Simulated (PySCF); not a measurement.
PySCF job for OSi, SMILES O=[Si] (connectivity only; charge and spin as stated), charge +1, multiplicity 2, r2SCAN/def2-TZVPD. Coordinates come from a B3LYP-D3(BJ)/def2-TZVPD optimisation. The spin state was assumed, not searched.

```python
import numpy as np
from pyscf import gto, scf, dft, lo
from pyscf.data import radii
from pyscf.prop.polarizability import uks as pol

mol = gto.M(
    atom='''
    Si    0.00000000    0.00000000   -0.55370658
    O     0.00000000    0.00000000    0.96898652
    ''',
    basis='def2-TZVPD',
    charge=1,
    spin=1,
    max_memory=1600,
    verbose=4,
)
mf = dft.UKS(mol, xc='r2scan').density_fit(auxbasis='def2-universal-jkfit')
mf.grids.level = 4
mf.conv_tol = 1e-10
mf.max_cycle = 100
mf.kernel()
fine, coarse = mf.grids, dft.Grids(mol).set(level=1).build(with_non0tab=True)
for _ in range(3):  # follow internal instabilities
    mf.grids = coarse
    mo, _, stable, _ = mf.stability(return_status=True, nroots=4)
    mf.grids = fine
    if stable:
        break
    mf.kernel(mf.make_rdm1(mo, mf.mo_occ))
mf.analyze()

# [left out here: the lines that compute and print the populations, bond orders and multipoles]
```

Output:

```
[...]
MO #20  energy= -0.0428206148838482 | -0.0390711527474648 occ= 0 | 0
MO #21  energy= -0.0231718992423261 | -0.0226449002087075 occ= 0 | 0
MO #22  energy= -0.0231718992422946 | -0.0226449002086993 occ= 0 | 0
MO #23  energy= 0.0387701264217944 | 0.0134747577106634 occ= 0 | 0
MO #24  energy= 0.0630127557612992 | 0.0765310754499234 occ= 0 | 0
MO #25  energy= 0.0942866709223832 | 0.0970717126329645 occ= 0 | 0
MO #26  energy= 0.0942866709224018 | 0.0970749572391494 occ= 0 | 0
MO #27  energy= 0.0993913870236982 | 0.112167217700767  occ= 0 | 0
MO #28  energy= 0.0993922919419879 | 0.112167217700787  occ= 0 | 0
MO #29  energy= 0.101169121521719  | 0.141229227279809  occ= 0 | 0
MO #30  energy= 0.163271708427407  | 0.15563087414333   occ= 0 | 0
MO #31  energy= 0.163271708427454  | 0.155630874143349  occ= 0 | 0
MO #32  energy= 0.227801732183291  | 0.231676260849371  occ= 0 | 0
MO #33  energy= 0.243968655167311  | 0.257562500893494  occ= 0 | 0
MO #34  energy= 0.243968922132776  | 0.257562830282975  occ= 0 | 0
MO #35  energy= 0.352086419256482  | 0.35396847822201   occ= 0 | 0
MO #36  energy= 0.352086419256504  | 0.353968478222095  occ= 0 | 0
MO #37  energy= 0.361585533769059  | 0.412569349922045  occ= 0 | 0
MO #38  energy= 0.458245611359061  | 0.46116065194353   occ= 0 | 0
MO #39  energy= 0.532475931256064  | 0.560124780541408  occ= 0 | 0
MO #40  energy= 0.532475931256107  | 0.560124780541472  occ= 0 | 0
MO #41  energy= 0.598400281764157  | 0.62502730530975   occ= 0 | 0
MO #42  energy= 0.722438811135036  | 0.749599993105276  occ= 0 | 0
MO #43  energy= 0.727308153509454  | 0.771832333160975  occ= 0 | 0
MO #44  energy= 0.727308153509462  | 0.771832333161003  occ= 0 | 0
MO #45  energy= 0.744306240900192  | 0.797701638928261  occ= 0 | 0
MO #46  energy= 0.744306240900207  | 0.797701638928288  occ= 0 | 0
MO #47  energy= 0.771740759207746  | 0.806281948857296  occ= 0 | 0
MO #48  energy= 0.771742827008964  | 0.806289878531266  occ= 0 | 0
MO #49  energy= 0.836322613182918  | 0.891594876504222  occ= 0 | 0
MO #50  energy= 0.836322963326743  | 0.891597300418187  occ= 0 | 0
MO #51  energy= 0.83815739333154   | 0.901330588291239  occ= 0 | 0
MO #52  energy= 0.926218274783935  | 0.989978184353003  occ= 0 | 0
MO #53  energy= 0.926218274784004  | 0.989978184353058  occ= 0 | 0
MO #54  energy= 1.15479263846562   | 1.22887386399533   occ= 0 | 0
MO #55  energy= 1.2185120593243    | 1.26721071876022   occ= 0 | 0
MO #56  energy= 1.2185120593244    | 1.26721071876024   occ= 0 | 0
MO #57  energy= 1.35599227174347   | 1.46844577303421   occ= 0 | 0
MO #58  energy= 1.49164591089348   | 1.50476090087244   occ= 0 | 0
MO #59  energy= 1.49164632919963   | 1.50476163749872   occ= 0 | 0
MO #60  energy= 1.81997225924373   | 1.87654221752003   occ= 0 | 0
MO #61  energy= 1.81997225924376   | 1.87654221752007   occ= 0 | 0
MO #62  energy= 2.03923214111448   | 2.0912390634731    occ= 0 | 0
MO #63  energy= 2.50886435593189   | 2.52913446142167   occ= 0 | 0
MO #64  energy= 2.5088643559319    | 2.5291344614217    occ= 0 | 0
MO #65  energy= 2.76752506860902   | 2.82570270796207   occ= 0 | 0
MO #66  energy= 3.40669650830217   | 3.45733326849432   occ= 0 | 0
MO #67  energy= 4.92582276103392   | 4.93035606886043   occ= 0 | 0
MO #68  energy= 4.92582276103393   | 4.93035606886046   occ= 0 | 0
MO #69  energy= 4.95606623577422   | 5.00235876621758   occ= 0 | 0
MO #70  energy= 4.95606702817075   | 5.00236583518863   occ= 0 | 0
MO #71  energy= 5.0212139130004    | 5.08693902484977   occ= 0 | 0
MO #72  energy= 5.02121391300049   | 5.08693902484984   occ= 0 | 0
MO #73  energy= 5.14455251817416   | 5.2218609511354    occ= 0 | 0
MO #74  energy= 5.78913532098716   | 5.80481779819057   occ= 0 | 0
MO #75  energy= 5.78913532098723   | 5.80481779819062   occ= 0 | 0
MO #76  energy= 6.14850077058909   | 6.16059809288164   occ= 0 | 0
MO #77  energy= 6.14850456640461   | 6.16060893775218   occ= 0 | 0
MO #78  energy= 6.19128124524773   | 6.22351384878097   occ= 0 | 0
MO #79  energy= 6.33877492773876   | 6.41810039949207   occ= 0 | 0
MO #80  energy= 6.33877492773878   | 6.41810039949207   occ= 0 | 0
MO #81  energy= 6.6350420468656    | 6.74815252632852   occ= 0 | 0
MO #82  energy= 10.4088551264914   | 10.4219141849916   occ= 0 | 0
MO #83  energy= 43.2654230730138   | 43.2703991110557   occ= 0 | 0

To work with the spin densities directly, `use mulliken_meta_spin()` only printing them here.

 ** Mulliken spin pop alpha/beta on meta-lowdin orthogonal AOs **
 ** Mulliken Spin Density (per AO)  **
spin_pop of  0 Si 1s       -0.00000
spin_pop of  0 Si 2s        0.00004
spin_pop of  0 Si 3s        0.27359
spin_pop of  0 Si 4s        0.00071
spin_pop of  0 Si 5s        0.00061
spin_pop of  0 Si 6s        0.00016
spin_pop of  0 Si 2px      -0.00002
spin_pop of  0 Si 2py      -0.00002
spin_pop of  0 Si 2pz       0.00002
spin_pop of  0 Si 3px      -0.01303
spin_pop of  0 Si 3py      -0.01303
spin_pop of  0 Si 3pz       0.23563
spin_pop of  0 Si 4px      -0.00018
spin_pop of  0 Si 4py      -0.00018
spin_pop of  0 Si 4pz       0.00883
spin_pop of  0 Si 5px      -0.00000
spin_pop of  0 Si 5py      -0.00000
spin_pop of  0 Si 5pz       0.00119
spin_pop of  0 Si 6px       0.00000
spin_pop of  0 Si 6py       0.00000
spin_pop of  0 Si 6pz       0.00011
spin_pop of  0 Si 3dxy      0.00000
spin_pop of  0 Si 3dyz     -0.00325
spin_pop of  0 Si 3dz^2     0.00078
spin_pop of  0 Si 3dxz     -0.00325
spin_pop of  0 Si 3dx2-y2    0.00000
spin_pop of  0 Si 4dxy      0.00000
spin_pop of  0 Si 4dyz     -0.00008
spin_pop of  0 Si 4dz^2     0.00013
spin_pop of  0 Si 4dxz     -0.00008
spin_pop of  0 Si 4dx2-y2    0.00000
spin_pop of  0 Si 5dxy      0.00000
spin_pop of  0 Si 5dyz      0.00001
spin_pop of  0 Si 5dz^2     0.00065
spin_pop of  0 Si 5dxz      0.00001
spin_pop of  0 Si 5dx2-y2    0.00000
spin_pop of  0 Si 4f-3     -0.00000
spin_pop of  0 Si 4f-2     -0.00000
spin_pop of  0 Si 4f-1      0.00012
spin_pop of  0 Si 4f+0      0.00002
spin_pop of  0 Si 4f+1      0.00012
spin_pop of  0 Si 4f+2     -0.00000
spin_pop of  0 Si 4f+3     -0.00000
spin_pop of  1 O 1s       -0.00001
spin_pop of  1 O 2s        0.00833
spin_pop of  1 O 3s       -0.00067
spin_pop of  1 O 4s        0.00028
spin_pop of  1 O 5s        0.00002
spin_pop of  1 O 6s       -0.00001
spin_pop of  1 O 2px       0.01718
spin_pop of  1 O 2py       0.01718
spin_pop of  1 O 2pz       0.46438
spin_pop of  1 O 3px       0.00033
spin_pop of  1 O 3py       0.00033
spin_pop of  1 O 3pz       0.00082
spin_pop of  1 O 4px      -0.00013
spin_pop of  1 O 4py      -0.00013
spin_pop of  1 O 4pz       0.00015
spin_pop of  1 O 5px      -0.00015
spin_pop of  1 O 5py      -0.00015
spin_pop of  1 O 5pz       0.00022
spin_pop of  1 O 3dxy     -0.00000
spin_pop of  1 O 3dyz     -0.00074
spin_pop of  1 O 3dz^2     0.00330
spin_pop of  1 O 3dxz     -0.00074
spin_pop of  1 O 3dx2-y2   -0.00000
spin_pop of  1 O 4dxy      0.00000
spin_pop of  1 O 4dyz     -0.00019
spin_pop of  1 O 4dz^2     0.00042
spin_pop of  1 O 4dxz     -0.00019
spin_pop of  1 O 4dx2-y2   -0.00000
spin_pop of  1 O 5dxy     -0.00000
spin_pop of  1 O 5dyz      0.00000
spin_pop of  1 O 5dz^2    -0.00008
spin_pop of  1 O 5dxz      0.00000
spin_pop of  1 O 5dx2-y2   -0.00000
spin_pop of  1 O 4f-3     -0.00000
spin_pop of  1 O 4f-2      0.00000
spin_pop of  1 O 4f-1      0.00011
spin_pop of  1 O 4f+0      0.00037
spin_pop of  1 O 4f+1      0.00011
spin_pop of  1 O 4f+2     -0.00000
spin_pop of  1 O 4f+3     -0.00000
 ** Mulliken Spin Density (per atom)  **
spin density of  0 Si =      0.48962
spin density of  1 O =      0.51038
 ** Mulliken pop alpha/beta on meta-lowdin orthogonal AOs **
 ** Mulliken pop       alpha | beta **
pop of  0 Si 1s        0.99999 | 0.99999
pop of  0 Si 2s        0.99986 | 0.99983
pop of  0 Si 3s        0.84847 | 0.57488
pop of  0 Si 4s        0.00469 | 0.00398
pop of  0 Si 5s        0.00090 | 0.00029
pop of  0 Si 6s        0.00024 | 0.00008
pop of  0 Si 2px       0.99994 | 0.99995
pop of  0 Si 2py       0.99994 | 0.99995
pop of  0 Si 2pz       0.99995 | 0.99993
pop of  0 Si 3px       0.15825 | 0.17128
pop of  0 Si 3py       0.15825 | 0.17128
pop of  0 Si 3pz       0.35066 | 0.11502
pop of  0 Si 4px       0.00574 | 0.00592
pop of  0 Si 4py       0.00574 | 0.00592
pop of  0 Si 4pz       0.01001 | 0.00118
pop of  0 Si 5px       0.00002 | 0.00002
pop of  0 Si 5py       0.00002 | 0.00002
pop of  0 Si 5pz       0.00185 | 0.00066
pop of  0 Si 6px       0.00001 | 0.00000
pop of  0 Si 6py       0.00001 | 0.00000
pop of  0 Si 6pz       0.00016 | 0.00005
pop of  0 Si 3dxy      0.00000 | 0.00000
pop of  0 Si 3dyz      0.00431 | 0.00755
pop of  0 Si 3dz^2     0.00178 | 0.00099
pop of  0 Si 3dxz      0.00431 | 0.00755
pop of  0 Si 3dx2-y2    0.00000 | 0.00000
pop of  0 Si 4dxy      0.00000 | 0.00000
pop of  0 Si 4dyz      0.00125 | 0.00132
pop of  0 Si 4dz^2     0.00027 | 0.00015
pop of  0 Si 4dxz      0.00125 | 0.00132
pop of  0 Si 4dx2-y2    0.00000 | 0.00000
pop of  0 Si 5dxy      0.00000 | 0.00000
pop of  0 Si 5dyz      0.00010 | 0.00009
pop of  0 Si 5dz^2     0.00091 | 0.00026
pop of  0 Si 5dxz      0.00010 | 0.00009
pop of  0 Si 5dx2-y2    0.00000 | 0.00000
pop of  0 Si 4f-3      0.00000 | 0.00000
pop of  0 Si 4f-2      0.00000 | 0.00000
pop of  0 Si 4f-1      0.00028 | 0.00016
pop of  0 Si 4f+0      0.00012 | 0.00010
pop of  0 Si 4f+1      0.00028 | 0.00016
pop of  0 Si 4f+2      0.00000 | 0.00000
pop of  0 Si 4f+3      0.00000 | 0.00000
pop of  1 O 1s        0.99997 | 0.99998
pop of  1 O 2s        0.88701 | 0.87868
pop of  1 O 3s        0.00049 | 0.00115
pop of  1 O 4s        0.00063 | 0.00034
pop of  1 O 5s        0.00016 | 0.00014
pop of  1 O 6s        0.00005 | 0.00005
pop of  1 O 2px       0.82448 | 0.80730
pop of  1 O 2py       0.82448 | 0.80730
pop of  1 O 2pz       0.88204 | 0.41765
pop of  1 O 3px       0.00054 | 0.00021
pop of  1 O 3py       0.00054 | 0.00021
pop of  1 O 3pz       0.00090 | 0.00008
pop of  1 O 4px       0.00093 | 0.00105
pop of  1 O 4py       0.00093 | 0.00105
pop of  1 O 4pz       0.00057 | 0.00042
pop of  1 O 5px       0.00037 | 0.00052
pop of  1 O 5py       0.00037 | 0.00052
pop of  1 O 5pz       0.00054 | 0.00032
pop of  1 O 3dxy      0.00000 | 0.00000
pop of  1 O 3dyz      0.00292 | 0.00365
pop of  1 O 3dz^2     0.00599 | 0.00268
pop of  1 O 3dxz      0.00292 | 0.00365
pop of  1 O 3dx2-y2    0.00000 | 0.00000
pop of  1 O 4dxy      0.00000 | 0.00000
pop of  1 O 4dyz      0.00063 | 0.00082
pop of  1 O 4dz^2     0.00123 | 0.00081
pop of  1 O 4dxz      0.00063 | 0.00082
pop of  1 O 4dx2-y2    0.00000 | 0.00000
pop of  1 O 5dxy      0.00000 | 0.00000
pop of  1 O 5dyz      0.00001 | 0.00000
pop of  1 O 5dz^2     0.00012 | 0.00020
pop of  1 O 5dxz      0.00001 | 0.00000
pop of  1 O 5dx2-y2    0.00000 | 0.00000
pop of  1 O 4f-3      0.00000 | 0.00000
pop of  1 O 4f-2      0.00000 | 0.00000
pop of  1 O 4f-1      0.00024 | 0.00013
pop of  1 O 4f+0      0.00046 | 0.00009
pop of  1 O 4f+1      0.00024 | 0.00013
pop of  1 O 4f+2      0.00000 | 0.00000
pop of  1 O 4f+3      0.00000 | 0.00000
In total            11.00000 | 10.00000
 [note: PySCF takes these on meta-Lowdin orbitals]
 ** Mulliken atomic charges   ( Nelec_alpha | Nelec_beta ) **
charge of  0Si =      1.37036  (     6.55963      6.07001 )
charge of  1O =     -0.37036  (     4.44037      3.92999 )

WARN: System has nonzero charge 1; the dipole moment is origin-dependent.
Location of origin: [0. 0. 0.]

Dipole moment(X, Y, Z, Debye): -0.00000,  0.00000, -4.44189
Mulliken charges [ 1.0474 -0.0474] spin [0.4515 0.5485]
lowdin charges [ 1.2665 -0.2665] spin [0.4831 0.5169]
meta_lowdin charges [ 1.3704 -0.3704] spin [0.4896 0.5104]
bond order Si1-O2: Mayer 2.362, Wiberg (Lowdin) 3.214
dipole / D [-0.      0.     -4.4419] traceless quadrupole (Buckingham) / D A [[-0.968   0.      0.    ]
 [ 0.     -0.968  -0.    ]
 [ 0.     -0.      1.9361]]
ESP charges [ 1.229 -0.229]
Isotropic polarizability 26.1853256018
Polarizability anisotropy 10.5189862419
```

The run converged.
